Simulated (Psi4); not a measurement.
# wB97X-V/aug-cc-pVDZ run of CH4OSi (SMILES CO[SiH])

Aim: the vertical electron affinity of CH4OSi at wB97X-V/aug-cc-pVDZ, from 2 runs. 

The calculation is run with Psi4 1.11.

3 further runs of the same task are left out: 3 set aside as unsound or not needed. Runs told in other sessions of the task aren't counted.

### Step 1. The system as given

CH4OSi: 7 atoms, total charge 0, spin state singlet. As SMILES, `CO[SiH]`. The shape is that of a PBE0-D4/def2-TZVP optimisation. This is one conformer, not always the lowest.

Bond lengths: C1–O2 1.410 Å, O2–Si3 1.639 Å, C1–H4 1.092 Å, C1–H5 1.095 Å, C1–H6 1.092 Å, Si3–H7 1.552 Å. Angles: C1–O2–Si3 130.6°, O2–C1–H4 109.2°, O2–C1–H5 110.9°, O2–C1–H6 109.2°, O2–Si3–H7 97.1°, H4–C1–H5 109.5°, H4–C1–H6 108.5°, H5–C1–H6 109.5°.

### Step 2. A single-point energy at wB97X-V/aug-cc-pVDZ

run.py reads:

```python
import psi4

psi4.set_memory('2200 MB')
psi4.set_num_threads(1)
psi4.core.set_output_file('run.log', False)

molecule = psi4.geometry("""
C     -0.512400     0.485500    -0.338500
O     -0.443200    -0.446500     0.717600
Si     0.796900    -1.387300     1.229900
H     -1.296400     0.180800    -1.035500
H      0.443800     0.547500    -0.868700
H     -0.769300     1.467500     0.065400
H      1.841700    -0.915600     0.184100
units angstrom
symmetry c1
no_reorient
no_com
""")

psi4.set_options({
    'puream': True,
    'e_convergence': 1e-09,
    'd_convergence': 1e-08,
    'scf_type': 'pk',
    'dft_radial_points': 99,
    'dft_spherical_points': 590,
})

energy_value = psi4.energy('wb97x-v/aug-cc-pVDZ', molecule=molecule)
print(f'wb97x-v/aug-cc-pVDZ energy: {energy_value:.10f} Eh')
```

Run with:

```sh
$ python run.py
```

run.log:

```text
[...]
  Running in c1 symmetry.
[...]
  Nuclear repulsion =  101.069904478392957
[...]
  Multiplicity = 1
[...]
  Nalpha       = 16
  Nbeta        = 16
[...]
    Number of basis functions: 109
[...]
   @RKS iter   1:  -404.97799365432405   -6.13229e-01   5.11620e-03 DIIS/ADIIS
[...]
   @RKS iter  11:  -405.12288076816208   -8.12861e-12   4.79686e-09 DIIS
[...]
    Orbital Energies [Eh]
    ---------------------
    Doubly Occupied:
       1A    -66.183816     2A    -19.255469     3A    -10.338240
       4A     -5.415795     5A     -3.769825     6A     -3.765913
       7A     -3.759988     8A     -1.165505     9A     -0.830405
      10A     -0.652182    11A     -0.578316    12A     -0.576431
      13A     -0.513819    14A     -0.427050    15A     -0.425486
      16A     -0.324438
[...]
  @RKS Final Energy:  -405.12288076816208
   => Energetics <=
    Nuclear Repulsion Energy =            101.0699044783929565
    One-Electron Energy =                -758.6665515036723946
    Two-Electron Energy =                 278.6936019728164524
    DFT Exchange-Correlation Energy =     -26.3504817520902748
    Empirical Dispersion Energy =           0.0000000000000000
    VV10 Nonlocal Energy =                  0.1306460363912075
    Total Energy =                       -405.1228807681620765
[...]
 Multipole Moments:
 ------------------------------------------------------------------------------------
     Multipole            Electronic (a.u.)      Nuclear  (a.u.)        Total (a.u.)
 ------------------------------------------------------------------------------------
 L = 1.  Multiply by 2.5417464519 to convert [e a0] to [Debye]
 Dipole X            :         -8.9908335            8.9882933           -0.0025402
 Dipole Y            :         35.9756290          -35.5287409            0.4468881
 Dipole Z            :        -36.9428505           36.4220144           -0.5208361
 Magnitude           :                                                    0.6862840
[...]
```

On the terminal:

```text
wb97x-v/aug-cc-pVDZ energy: -405.1228807682 Eh
```

It took 2 min on 1 thread of AMD EPYC 7R43 (Zen 3), shared host; peak memory 1.1 GiB.

### Step 3. The doublet anion at the same level

ch4osi.json reads:

```json
{
 "schema_name": "qcschema_input",
 "schema_version": 1,
 "molecule": {
  "schema_name": "qcschema_molecule",
  "schema_version": 2,
  "symbols": ["C", "O", "Si", "H", "H", "H", "H"],
  "geometry": [-0.96829567, 0.91746203, -0.63967229, -0.83752662, -0.84376271, 1.35606747, 1.50592275, -2.62161705, 2.32417416, -2.44984095, 0.34166248, -1.9568114, 0.83866045, 1.03462505, -1.64160508, -1.45376631, 2.77317309, 0.12358809, 3.4803086, -1.73023324, 0.34789858],
  "molecular_charge": -1,
  "molecular_multiplicity": 2,
  "fix_symmetry": "c1"
 },
 "driver": "energy",
 "model": {
  "method": "wb97x-v",
  "basis": "aug-cc-pVDZ"
 },
 "keywords": {
  "reference": "uks",
  "puream": true,
  "e_convergence": 1e-09,
  "d_convergence": 1e-08,
  "scf_type": "pk",
  "dft_radial_points": 99,
  "dft_spherical_points": 590,
  "maxiter": 100
 }
}
```

Run with:

```sh
$ psi4 --qcschema ch4osi.json -n 1 --memory 2200MB
```

stdout:

```text
[...]
  Running in c1 symmetry.
[...]
  Nuclear repulsion =  101.069904561138330
[...]
  Multiplicity = 2
[...]
  Nalpha       = 17
  Nbeta        = 16
[...]
    Number of basis functions: 109
[...]
   @UKS iter   1:  -404.91309701287480   -5.48332e-01   5.79584e-03 DIIS/ADIIS
[...]
   @UKS iter  14:  -405.12827755386854   -1.29603e-11   5.94307e-09 DIIS
[...]
   @S^2 Observed:                7.560062165E-01
[...]
    Orbital Energies [Eh]
    ---------------------
    Alpha Occupied:
       1A    -65.941176     2A    -19.045833     3A    -10.176982
       4A     -5.174863     5A     -3.526673     6A     -3.526668
       7A     -3.521260     8A     -0.968148     9A     -0.658726
      10A     -0.462341    11A     -0.408442    12A     -0.401743
      13A     -0.317831    14A     -0.244540    15A     -0.233188
      16A     -0.116148    17A     -0.010400
    Alpha Virtual:
      18A      0.132940    19A      0.154541    20A      0.162741
      21A      0.171054    22A      0.186585    23A      0.207713
      24A      0.219687    25A      0.238234    26A      0.248836
[...]
  @UKS Final Energy:  -405.12827755386854
   => Energetics <=
    Nuclear Repulsion Energy =            101.0699045611383298
    One-Electron Energy =                -765.2247624486440145
    Two-Electron Energy =                 285.3168167791072847
    DFT Exchange-Correlation Energy =     -26.4229490064804651
    Empirical Dispersion Energy =           0.0000000000000000
    VV10 Nonlocal Energy =                  0.1327125610103291
    Total Energy =                       -405.1282775538685428
  UHF NO Occupations:
  HONO-2 :   15  A 1.9997361
  HONO-1 :   16  A 1.9973350
[...]
 Multipole Moments:
 ------------------------------------------------------------------------------------
     Multipole            Electronic (a.u.)      Nuclear  (a.u.)        Total (a.u.)
 ------------------------------------------------------------------------------------
 L = 1.  Multiply by 2.5417464519 to convert [e a0] to [Debye]
 Dipole X            :         -0.8732586           -0.3626770           -1.2359356
 Dipole Y            :         -2.0241190            3.6121422            1.5880231
 Dipole Z            :          2.7772157           -4.0483827           -1.2711671
 Magnitude           :                                                    2.3801723
[...]
```

The result, in JSON:

```text
{
 "driver": "energy",
 "model": {
  "method": "wb97x-v",
  "basis": "aug-cc-pVDZ"
 },
 "success": true,
 "return_result": -405.12827755386854,
 "properties": {
  "calcinfo_nbasis": 109,
  "calcinfo_nmo": 109,
  "calcinfo_nalpha": 17,
  "calcinfo_nbeta": 16,
  "calcinfo_natom": 7,
  "nuclear_repulsion_energy": 101.06990456113833,
  "return_energy": -405.12827755386854,
  "scf_one_electron_energy": -765.224762448644,
  "scf_two_electron_energy": 285.3168167791073,
  "scf_vv10_energy": 0.13271256101032913,
  "scf_xc_energy": -26.422949006480465,
  "scf_dipole_moment": [-1.2359355944278378, 1.5880231480326459, -1.2711670537646809],
  "scf_total_energy": -405.12827755386854,
  "scf_iterations": 14
 }
}
```

Run time: 2.8 min. Hardware: 1 thread of AMD EPYC 7R43 (Zen 3), shared host; peak memory 1.1 GiB.

### Step 4. Outcome

Level: wB97X-V/aug-cc-pVDZ.

| quantity | value |
| --- | --- |
| singlet CH4OSi: total energy | -405.12288 Eh |
| singlet CH4OSi: dipole moment | 1.74 D |
| singlet CH4OSi: HOMO energy | -8.83 eV |
| singlet CH4OSi: LUMO energy | -0.03 eV |
| singlet CH4OSi: HOMO–LUMO gap | 8.79 eV |
| doublet anion: total energy | -405.12828 Eh |
| doublet anion: HOMO energy (highest over α and β) | -0.28 eV |
| doublet anion: LUMO energy (lowest over α and β) | 3.62 eV |
| doublet anion: ⟨S²⟩ | 0.756 |
| vertical electron affinity (to the doublet anion) | 0.147 eV |

At fixed nuclei the extra electron is bound by 0.15 eV (14.2 kJ/mol). With no_com the log's rotational constants are taken about the origin, not the centre of mass, so they aren't the molecule's.
